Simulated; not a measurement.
The input, for the program:

```yaml
crystal:
  periodic: [false, false, false]
  atoms:
    - {symbol: Si, position_ang: [0.000000, 0.000000, 0.000000]}
    - {symbol: F, position_ang: [0.000000, 0.000000, 2.485000]}
basis:
  gaussian: {orbitals: 6-31G}
total_charge: 1
magnetization: {spin_polarized: true, initial_magnetization: 2}
hamiltonian: {xc: hf}
output: {orbitals: {seedname: orbitals}}
```

```sh
$ dft run in.yaml --threads 1 --pin off --events-out ev --progress --plain --max-ram 2393MiB
```

The program prints:

```
215 factors; integrals over basis functions are off by at most 3.6e-4 eV
mean field evaluation 1: about -10538.4389 eV, gradient 5.2e1 eV
mean field evaluation 2: about -10538.4520 eV, gradient 5.2e1 eV
mean field evaluation 4: about -10546.9010 eV, gradient 2.2e1 eV
mean field evaluation 8: about -10550.3654 eV, gradient 6.6e0 eV
mean field evaluation 16: about -10555.2896 eV, gradient 3.3e-4 eV
mean field evaluation 32: about -10555.5902 eV, gradient 4.4e-2 eV
mean field evaluation 64: about -10555.5748 eV, gradient 1.1e-1 eV
mean field evaluation 96: about -10555.3018 eV, gradient 6.8e-1 eV
mean field evaluation 128: about -10555.1748 eV, gradient 2.8e0 eV
mean field evaluation 160: about -10555.5556 eV, gradient 2.5e-2 eV
mean field evaluation 192: about -10549.1618 eV, gradient 1.3e0 eV
mean field -10555.59021974 eV, -387.9107857395 hartree, gradient 1.9e-6 eV, S^2 2.002636; 6 other end points of the search recorded, 0 dependent functions left out
reference -10555.59021974 eV, -387.9107857395 hartree; 12, 10 occupied and 10, 12 virtual orbitals, 215 factors
Total energy: -10555.59021974 eV, -387.9107857395 hartree
```

Ran on 1 thread of Arm Neoverse V2, shared host: 0.33 s wall, 0.13 GiB peak host memory.
